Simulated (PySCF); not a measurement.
Constitutional and geometric isomers with formula C4H6. Gas-phase values, no solvent. Strings in code marks are SMILES.

Quantity: vertical ionisation energy (energy after one electron is removed minus that of the parent at the parent's geometry), in eV.

Level 1: PBE-D3(BJ)/def2-TZVP // CAM-B3LYP-D3(BJ)/def2-TZVP (PySCF)
Level 2: PBE/6-31G* // CAM-B3LYP-D3(BJ)/def2-TZVP (PySCF)
Level 3: minus the HOMO energy of HF/3-21G // CAM-B3LYP-D3(BJ)/def2-TZVP (PySCF)
Level 4: HF/6-31G* // CAM-B3LYP-D3(BJ)/def2-TZVP (PySCF)

```csv
species,level 2,level 3,level 4
`C=C1CC1`,9.52,9.89,8.23
`C1[C@H]2C[C@@H]12`,9.05,9.72,8.14
```

Problem. What does level 1 give for each?

Solution. 
- `C=C1CC1`: 9.71
- `C1[C@H]2C[C@@H]12`: 9.23
